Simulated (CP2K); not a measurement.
**A workflow on doublet [C4H4O2]+**

Aim: energy and gradient (doublet [C4H4O2]+, UB3LYP/SZV-MOLOPT-GTH), then energy and forces (singlet C4H4O2, B3LYP/DZVP-MOLOPT-GTH), then energy and gradient (doublet [C4H4O2]+, UB3LYP/DZVP-MOLOPT-GTH), then energy and gradient (singlet C4H4O2, B3LYP/TZVP-MOLOPT-GTH), then energy and forces (doublet [C4H4O2]+, UB3LYP/TZVP-MOLOPT-GTH) of C4H4O2. 

The results are computed with CP2K 2026.2.

### Step 1. The system as given

[C4H4O2]+ has 10 atoms, charge +1, and is taken as a doublet. SMILES of the parent species: `O=C1C=CCO1`. The coordinates come from a GFN2-xTB relaxation. That shape belongs to the parent species and isn't relaxed for this state.

Bond lengths: O1–C2 1.197 Å, C2–C3 1.482 Å, C3–C4 1.328 Å, C4–C5 1.494 Å, C2–O6 1.358 Å, C5–O6 1.411 Å, C3–H7 1.072 Å, C4–H8 1.074 Å, C5–H9 1.096 Å, C5–H10 1.096 Å. Some angles: O1–C2–C3 129.2°, O1–C2–O6 123.2°, C3–C2–O6 107.6°, C2–C3–C4 108.1°, C3–C4–C5 108.9°, C4–C5–O6 105.1°, C2–O6–C5 110.3°, C2–C3–H7 122.3°, C4–C3–H7 129.5°, C3–C4–H8 129.1°.

### Step 2. Energy and gradient at UB3LYP/SZV-MOLOPT-GTH (core potential, admm exchange PBEX, admm type ADMM2) (run 1)

The input, job.inp:

```
&GLOBAL
    PROJECT_NAME job
    RUN_TYPE ENERGY_FORCE
    PRINT_LEVEL MEDIUM
&END GLOBAL

&FORCE_EVAL
    METHOD QUICKSTEP
    &DFT
        BASIS_SET_FILE_NAME BASIS_MOLOPT
        BASIS_SET_FILE_NAME BASIS_ADMM_UZH
        POTENTIAL_FILE_NAME POTENTIAL_UZH
        CHARGE 1
        MULTIPLICITY 2
        UKS T
        &QS
            METHOD GPW
            EPS_DEFAULT 1.0E-10
        &END QS
        &MGRID
            CUTOFF 400
            REL_CUTOFF 50
            NGRIDS 4
        &END MGRID
        &POISSON
            PERIODIC NONE
            POISSON_SOLVER MULTIPOLE
        &END POISSON
        &SCF
            SCF_GUESS ATOMIC
            EPS_SCF 1.0E-06
            MAX_SCF 50
            &OT
                MINIMIZER DIIS
                PRECONDITIONER FULL_ALL
            &END OT
            &OUTER_SCF
                EPS_SCF 1.0E-06
                MAX_SCF 8
            &END OUTER_SCF
        &END SCF
        &XC
            &XC_FUNCTIONAL
                &HYB_GGA_XC_B3LYP
                &END HYB_GGA_XC_B3LYP
            &END XC_FUNCTIONAL
            &HF
                FRACTION 0.2
                &SCREENING
                    EPS_SCHWARZ 1.0E-09
                &END SCREENING
                &MEMORY
                    MAX_MEMORY 1750
                &END MEMORY
            &END HF
        &END XC
        &AUXILIARY_DENSITY_MATRIX_METHOD
            ADMM_TYPE ADMM2
            EXCH_CORRECTION_FUNC PBEX
        &END AUXILIARY_DENSITY_MATRIX_METHOD
        &PRINT
            &MOMENTS
                PERIODIC F
                REFERENCE COM
                MAX_MOMENT 1
            &END MOMENTS
            &MO_CUBES
                NLUMO 1
                NHOMO -1
                WRITE_CUBE F
            &END MO_CUBES
            &HIRSHFELD OFF
            &END HIRSHFELD
        &END PRINT
    &END DFT
    &SUBSYS
        &CELL
            ABC 12.5 12.2 9.9
            PERIODIC NONE
        &END CELL
        &COORD
            UNIT bohr
            O     -4.2330810    -2.2130205     0.8126578
            C     -2.2871166    -1.1245571     0.4373015
            C      0.2765425    -2.1732984     0.0195020
            C      1.8595661    -0.2558311    -0.3191936
            C      0.4153996     2.1630372    -0.1403311
            O     -2.1052494     1.4324502     0.3262234
            H      0.6455115    -4.1648430     0.0166107
            H      3.8578570    -0.2924162    -0.6691142
            H      1.0765581     3.3660936     1.4109073
            H      0.4940122     3.2623854    -1.8945638
        &END COORD
        &TOPOLOGY
            &CENTER_COORDINATES
            &END CENTER_COORDINATES
        &END TOPOLOGY
        &KIND O
            BASIS_SET ORB SZV-MOLOPT-GTH-q6
            BASIS_SET AUX_FIT admm-tzp-q6
            POTENTIAL GTH-PBE0-q6
        &END KIND
        &KIND C
            BASIS_SET ORB SZV-MOLOPT-GTH-q4
            BASIS_SET AUX_FIT admm-tzp-q4
            POTENTIAL GTH-PBE0-q4
        &END KIND
        &KIND H
            BASIS_SET ORB SZV-MOLOPT-GTH-q1
            BASIS_SET AUX_FIT admm-tzp-q1
            POTENTIAL GTH-PBE0-q1
        &END KIND
    &END SUBSYS
    &PRINT
        &FORCES ON
        &END FORCES
    &END PRINT
&END FORCE_EVAL
```

On the command line:

```sh
OMP_NUM_THREADS=2 cp2k.psmp -i job.inp > job.out 2>&1
```

Output:

```text
CP2K| version string:                                       CP2K version 2026.2
[...]
 GLOBAL| Method name                                                        CP2K
[...]
 GLOBAL| Run type                                                   ENERGY_FORCE
[...]
 DFT| Spin unrestricted (spin-polarized) Kohn-Sham calculation               UKS
 DFT| Multiplicity                                                             2
[...]
 DFT| Charge                                                                   1
[...]
 FUNCTIONAL| HYB_GGA_XC_B3LYP:
[...]
 QS| Method:                                                                 GPW
[...]
 QS| Density cutoff [a.u.]:                                                200.0
[...]
 QS| Relative density cutoff [a.u.]:                                        25.0
[...]
                             - Atoms:                                         10
[...]
                             - Spherical basis functions:                     28
[...]
 Number of electrons:                                                         16
[...]
     1 OT DIIS     0.15E+00    5.5     0.17740171       -53.2312544597 -5.32E+01
[...]
    19 OT DIIS     0.15E+00    4.1     0.00000089       -56.4891268419 -2.46E-09
  *** SCF run converged in    19 steps ***
[...]
  Overlap energy of the core charge distribution:               0.00000373440576
  Self energy of the core charge distribution:               -141.03105538021279
  Core Hamiltonian energy:                                     41.46478269335067
  Hartree energy:                                              57.96528177937870
  Exchange-correlation energy:                                -12.23152937366215
  Hartree-Fock Exchange energy:                                -2.65661029517785
  Total energy:                                               -56.48912684191765
[...]
  Dipole moment [Debye]
    X=  0.6607035E+01 Y=  0.1154705E+01 Z= -0.1115254E+01  Total=      6.7992682
[...]
 HOMO - LUMO gap [eV] :    1.968065
[...]
 ENERGY| Total FORCE_EVAL ( QS ) energy [hartree]            -56.489126842544181
 FORCES| Atomic forces [hartree/bohr]
 FORCES|   Atom     x               y               z               |f|
 FORCES|      1 -2.48849193E-01 -1.39779511E-01  4.85043770E-02   2.89511497E-01
 FORCES|      2  2.27543407E-01  5.26194762E-02 -5.38884736E-02   2.39684749E-01
 FORCES|      3 -3.50566624E-02 -9.18984086E-02  8.69429441E-03   9.87414697E-02
 FORCES|      4  6.93845261E-02  6.20290503E-02 -5.30932144E-03   9.32201933E-02
 FORCES|      5  8.22406104E-02  3.77124131E-02 -2.64376987E-02   9.42586655E-02
 FORCES|      6 -7.84503666E-02  7.26442852E-02  1.39348790E-02   1.07823156E-01
 FORCES|      7 -3.18943553E-03  8.29291194E-03  1.72026142E-03   9.05009319E-03
 FORCES|      8 -8.36231258E-03 -2.84235121E-03 -2.87497202E-03   9.28830966E-03
 FORCES|      9 -5.42689338E-03  1.88861321E-03 -6.47888135E-03   8.65990388E-03
 FORCES|     10  1.33303450E-03 -6.96844049E-04  1.22018005E-02   1.22941656E-02
 FORCES| Sum     1.16671396E-03 -3.03646562E-05 -9.93373481E-03
 FORCES| Total atomic force                                       1.00020613E-02
[...]
```

Wall time 4.9 min (2 threads of AMD EPYC 9R45 (Zen 5), shared host); peak memory 2.1 GiB.

### Step 3. Singlet neutral C4H4O2: energy and forces at B3LYP/DZVP-MOLOPT-GTH (core potential, admm exchange PBEX, admm type ADMM2) (run 2)

The input, gas.inp:

```
&FORCE_EVAL
   METHOD Quickstep
   &DFT
      BASIS_SET_FILE_NAME BASIS_MOLOPT
      BASIS_SET_FILE_NAME BASIS_ADMM_UZH
      POTENTIAL_FILE_NAME POTENTIAL_UZH
      CHARGE 0
      MULTIPLICITY 1
      &QS
         METHOD GPW
         EPS_DEFAULT 1.0E-10
      &END QS
      &MGRID
         CUTOFF 400
         REL_CUTOFF 50
         NGRIDS 4
      &END MGRID
      &POISSON
         PERIODIC NONE
         POISSON_SOLVER MULTIPOLE
      &END POISSON
      &SCF
         SCF_GUESS ATOMIC
         EPS_SCF 1.0E-06
         MAX_SCF 40
         &OT ON
            MINIMIZER DIIS
            PRECONDITIONER FULL_ALL
         &END OT
         &OUTER_SCF
            EPS_SCF 1.0E-06
            MAX_SCF 8
         &END OUTER_SCF
      &END SCF
      &XC
         &XC_FUNCTIONAL
            &HYB_GGA_XC_B3LYP
            &END HYB_GGA_XC_B3LYP
         &END XC_FUNCTIONAL
         &HF
            FRACTION 0.2
            &SCREENING
               EPS_SCHWARZ 1.0E-09
               SCREEN_ON_INITIAL_P F
            &END SCREENING
            &INTERACTION_POTENTIAL
               POTENTIAL_TYPE COULOMB
            &END INTERACTION_POTENTIAL
            &MEMORY
               MAX_MEMORY 1750
            &END MEMORY
         &END HF
      &END XC
      &AUXILIARY_DENSITY_MATRIX_METHOD
         ADMM_TYPE ADMM2
         EXCH_CORRECTION_FUNC PBEX
      &END AUXILIARY_DENSITY_MATRIX_METHOD
      &PRINT
         &MOMENTS
            PERIODIC F
            REFERENCE COM
            MAX_MOMENT 1
         &END MOMENTS
         &MO_CUBES
            NLUMO 1
            NHOMO -1
            WRITE_CUBE F
         &END MO_CUBES
         &HIRSHFELD OFF
         &END HIRSHFELD
      &END PRINT
   &END DFT
   &SUBSYS
      &CELL
         ABC [angstrom] 12.5 12.2 9.9
         PERIODIC NONE
      &END CELL
      &COORD
         UNIT bohr
         O     -4.2330810    -2.2130205     0.8126578
         C     -2.2871166    -1.1245571     0.4373015
         C      0.2765425    -2.1732984     0.0195020
         C      1.8595661    -0.2558311    -0.3191936
         C      0.4153996     2.1630372    -0.1403311
         O     -2.1052494     1.4324502     0.3262234
         H      0.6455115    -4.1648430     0.0166107
         H      3.8578570    -0.2924162    -0.6691142
         H      1.0765581     3.3660936     1.4109073
         H      0.4940122     3.2623854    -1.8945638
      &END COORD
      &TOPOLOGY
         &CENTER_COORDINATES
         &END CENTER_COORDINATES
      &END TOPOLOGY
      &KIND O
         BASIS_SET ORB DZVP-MOLOPT-GTH-q6
         BASIS_SET AUX_FIT admm-tzp-q6
         POTENTIAL GTH-PBE0-q6
      &END KIND
      &KIND C
         BASIS_SET ORB DZVP-MOLOPT-GTH-q4
         BASIS_SET AUX_FIT admm-tzp-q4
         POTENTIAL GTH-PBE0-q4
      &END KIND
      &KIND H
         BASIS_SET ORB DZVP-MOLOPT-GTH-q1
         BASIS_SET AUX_FIT admm-tzp-q1
         POTENTIAL GTH-PBE0-q1
      &END KIND
   &END SUBSYS
   &PRINT
      &FORCES ON
      &END FORCES
   &END PRINT
&END FORCE_EVAL

&GLOBAL
   PROJECT_NAME gas
   RUN_TYPE ENERGY_FORCE
   PRINT_LEVEL MEDIUM
&END GLOBAL
```

On the command line:

```sh
OMP_NUM_THREADS=2 cp2k.psmp gas.inp > gas.out
```

Output, cut to the lines that bear on the results:

```text
CP2K| version string:                                       CP2K version 2026.2
[...]
 GLOBAL| Method name                                                        CP2K
[...]
 GLOBAL| Run type                                                   ENERGY_FORCE
[...]
 DFT| Spin restricted Kohn-Sham (RKS) calculation                            RKS
 DFT| Multiplicity                                                             1
[...]
 DFT| Charge                                                                   0
[...]
 FUNCTIONAL| HYB_GGA_XC_B3LYP:
[...]
 QS| Method:                                                                 GPW
[...]
 QS| Density cutoff [a.u.]:                                                200.0
[...]
 QS| Relative density cutoff [a.u.]:                                        25.0
[...]
                             - Atoms:                                         10
[...]
                             - Spherical basis functions:                     98
[...]
 Number of electrons:                                                         32
[...]
     1 OT DIIS     0.15E+00    3.6     0.18964229       -52.4957839592 -5.25E+01
[...]
    28 OT DIIS     0.15E+00    2.4     0.00000078       -57.1697676816 -1.36E-09
  *** SCF run converged in    28 steps ***
[...]
  Overlap energy of the core charge distribution:               0.00000373440576
  Self energy of the core charge distribution:               -141.03105538021279
  Core Hamiltonian energy:                                     42.40663306356140
  Hartree energy:                                              56.87522254079782
  Exchange-correlation energy:                                -12.65303217012040
  Hartree-Fock Exchange energy:                                -2.76753947004179
  Total energy:                                               -57.16976768160999
[...]
  Dipole moment [Debye]
    X=  0.4867840E+01 Y=  0.1354774E+01 Z= -0.9012661E+00  Total=      5.1325974
[...]
 HOMO - LUMO gap [eV] :    6.212866
[...]
 ENERGY| Total FORCE_EVAL ( QS ) energy [hartree]            -57.169767681774196
[...]
```

Wall time 2.9 min (2 threads of AMD EPYC 9R45 (Zen 5), shared host); peak memory 1.7 GiB.

Runs 3 to 4 aren't shown in full; the table further down has their settings and results.

### Step 4. Energy and forces at UB3LYP/TZVP-MOLOPT-GTH (core potential, admm exchange PBEX, admm type ADMM2) (run 5)

The input, qs.inp:

```
&GLOBAL
  PROJECT_NAME qs
  RUN_TYPE ENERGY_FORCE
  PRINT_LEVEL MEDIUM
&END GLOBAL
&FORCE_EVAL
  METHOD QS
  &DFT
    BASIS_SET_FILE_NAME BASIS_MOLOPT
    BASIS_SET_FILE_NAME BASIS_ADMM_UZH
    POTENTIAL_FILE_NAME POTENTIAL_UZH
    CHARGE 1
    MULTIPLICITY 2
    UNRESTRICTED_KOHN_SHAM T
    # Quickstep
    &QS
      METHOD GPW
      EPS_DEFAULT 1.0E-10
    &END QS
    &MGRID
      CUTOFF 400
      REL_CUTOFF 50
      NGRIDS 4
    &END MGRID
    &POISSON
      PERIODIC NONE
      POISSON_SOLVER MULTIPOLE
    &END POISSON
    &SCF
      SCF_GUESS ATOMIC
      EPS_SCF 1.0E-06
      MAX_SCF 50
      &OT ON
        MINIMIZER DIIS
        PRECONDITIONER FULL_ALL
      &END OT
      &OUTER_SCF
        EPS_SCF 1.0E-06
        MAX_SCF 8
      &END OUTER_SCF
    &END SCF
    # exchange and correlation
    &XC
      &XC_FUNCTIONAL
        &HYB_GGA_XC_B3LYP
        &END HYB_GGA_XC_B3LYP
      &END XC_FUNCTIONAL
      &HF
        FRACTION 0.2
        &SCREENING
          EPS_SCHWARZ 1.0E-09
          SCREEN_ON_INITIAL_P F
        &END SCREENING
        &INTERACTION_POTENTIAL
          POTENTIAL_TYPE COULOMB
        &END INTERACTION_POTENTIAL
        &MEMORY
          MAX_MEMORY 1750
        &END MEMORY
      &END HF
    &END XC
    &AUXILIARY_DENSITY_MATRIX_METHOD
      ADMM_TYPE ADMM2
      EXCH_CORRECTION_FUNC PBEX
    &END AUXILIARY_DENSITY_MATRIX_METHOD
    # extra output
    &PRINT
      &MOMENTS
        PERIODIC F
        REFERENCE COM
        MAX_MOMENT 1
      &END MOMENTS
      &MO_CUBES
        NLUMO 1
        NHOMO -1
        WRITE_CUBE F
      &END MO_CUBES
      &HIRSHFELD OFF
      &END HIRSHFELD
    &END PRINT
  &END DFT
  # atoms, cell and kinds
  &SUBSYS
    &CELL
      ABC [angstrom] 12.5 12.2 9.9
      PERIODIC NONE
    &END CELL
    &COORD
      UNIT bohr
      O     -4.2330810    -2.2130205     0.8126578
      C     -2.2871166    -1.1245571     0.4373015
      C      0.2765425    -2.1732984     0.0195020
      C      1.8595661    -0.2558311    -0.3191936
      C      0.4153996     2.1630372    -0.1403311
      O     -2.1052494     1.4324502     0.3262234
      H      0.6455115    -4.1648430     0.0166107
      H      3.8578570    -0.2924162    -0.6691142
      H      1.0765581     3.3660936     1.4109073
      H      0.4940122     3.2623854    -1.8945638
    &END COORD
    &TOPOLOGY
      &CENTER_COORDINATES
      &END CENTER_COORDINATES
    &END TOPOLOGY
    &KIND O
      BASIS_SET ORB TZVP-MOLOPT-GTH-q6
      BASIS_SET AUX_FIT admm-tzp-q6
      POTENTIAL GTH-PBE0-q6
    &END KIND
    &KIND C
      BASIS_SET ORB TZVP-MOLOPT-GTH-q4
      BASIS_SET AUX_FIT admm-tzp-q4
      POTENTIAL GTH-PBE0-q4
    &END KIND
    &KIND H
      BASIS_SET ORB TZVP-MOLOPT-GTH-q1
      BASIS_SET AUX_FIT admm-tzp-q1
      POTENTIAL GTH-PBE0-q1
    &END KIND
  &END SUBSYS
  # extra output
  &PRINT
    &FORCES ON
    &END FORCES
  &END PRINT
&END FORCE_EVAL
```

On the command line:

```sh
OMP_NUM_THREADS=2 cp2k.psmp qs.inp > qs.out
```

Output, cut to the lines that bear on the results:

```text
CP2K| version string:                                       CP2K version 2026.2
[...]
 GLOBAL| Method name                                                        CP2K
[...]
 GLOBAL| Run type                                                   ENERGY_FORCE
[...]
 DFT| Spin unrestricted (spin-polarized) Kohn-Sham calculation               UKS
 DFT| Multiplicity                                                             2
[...]
 DFT| Charge                                                                   1
[...]
 FUNCTIONAL| HYB_GGA_XC_B3LYP:
[...]
 QS| Method:                                                                 GPW
[...]
 QS| Density cutoff [a.u.]:                                                200.0
[...]
 QS| Relative density cutoff [a.u.]:                                        25.0
[...]
                             - Atoms:                                         10
[...]
                             - Spherical basis functions:                    126
[...]
 Number of electrons:                                                         16
[...]
     1 OT DIIS     0.15E+00    5.4     0.08716139       -53.0035829466 -5.30E+01
[...]
     7 OT DIIS     0.15E+00    4.2     0.00000085       -56.7971551849 -9.58E-09
  *** SCF run converged in     7 steps ***
[...]
  Overlap energy of the core charge distribution:               0.00000373440576
  Self energy of the core charge distribution:               -141.03105538021279
  Core Hamiltonian energy:                                     41.92489268902932
  Hartree energy:                                              57.36174996003732
  Exchange-correlation energy:                                -12.35417397969301
  Hartree-Fock Exchange energy:                                -2.69857220849016
  Total energy:                                               -56.79715518492355
[...]
  Dipole moment [Debye]
    X=  0.3755978E+01 Y=  0.2860512E+00 Z= -0.6191836E+00  Total=      3.8174054
[...]
 HOMO - LUMO gap [eV] :    1.783451
[...]
 ENERGY| Total FORCE_EVAL ( QS ) energy [hartree]            -56.797155195713344
[...]
```

It took 4.3 min on 2 threads of AMD EPYC 9R45 (Zen 5), shared host; peak memory 2.1 GiB.

### Step 5. All runs side by side

| run | level | iteration cap | partner | energy (Eh) | HOMO energy (eV) | LUMO energy (eV) | ⟨S²⟩ | wall time |
| --- | --- | --- | --- | --- | --- | --- | --- | --- |
| 1 | UB3LYP/SZV-MOLOPT-GTH (core potential, admm exchange PBEX, admm type ADMM2) | 50 | cation | -56.489127 | -15.24 | -13.28 | 0.767 | 4.9 min |
| 2 | B3LYP/DZVP-MOLOPT-GTH (core potential, admm exchange PBEX, admm type ADMM2) | 40 | base | -57.169768 | -7.68 | -1.47 | – | 2.9 min |
| 3 | UB3LYP/DZVP-MOLOPT-GTH (core potential, admm exchange PBEX, admm type ADMM2) | 50 | cation | -56.792704 | -14.50 | -12.72 | 0.759 | 5.2 min |
| 4 | B3LYP/TZVP-MOLOPT-GTH (core potential, admm exchange PBEX, admm type ADMM2) | 40 | base | -57.172966 | -7.70 | -1.54 | – | 86 s |
| 5 | UB3LYP/TZVP-MOLOPT-GTH (core potential, admm exchange PBEX, admm type ADMM2) | 50 | cation | -56.797155 | -14.45 | -12.66 | 0.758 | 4.3 min |

### Step 6. What came out

| quantity | value |
| --- | --- |
| run 5, UB3LYP/TZVP-MOLOPT-GTH: total energy | -56.79716 Eh |
| run 5, UB3LYP/TZVP-MOLOPT-GTH: HOMO energy (highest over α and β) | -14.45 eV |
| run 5, UB3LYP/TZVP-MOLOPT-GTH: LUMO energy (lowest over α and β) | -12.66 eV |
| run 5, UB3LYP/TZVP-MOLOPT-GTH: ⟨S²⟩ | 0.758 |
| run 5, UB3LYP/TZVP-MOLOPT-GTH: largest force on an atom | 4.970 eV/Å |
| vertical ionisation energy (to the doublet cation), B3LYP/DZVP-MOLOPT-GTH | 10.260 eV |
| vertical ionisation energy (to the doublet cation), B3LYP/TZVP-MOLOPT-GTH | 10.226 eV |

At B3LYP/DZVP-MOLOPT-GTH: removing an electron at fixed nuclei costs 10.26 eV (237 kcal/mol). −ε(HOMO) before ionisation, 7.68 eV, is 2.58 eV below this ionisation energy. At B3LYP/TZVP-MOLOPT-GTH: removing an electron at fixed nuclei costs 10.23 eV (236 kcal/mol). −ε(HOMO) before ionisation, 7.70 eV, is 2.53 eV below this ionisation energy. In run 1 the basis is minimal, so the values are rough. All runs together took 19 min, the longest 5.2 min.
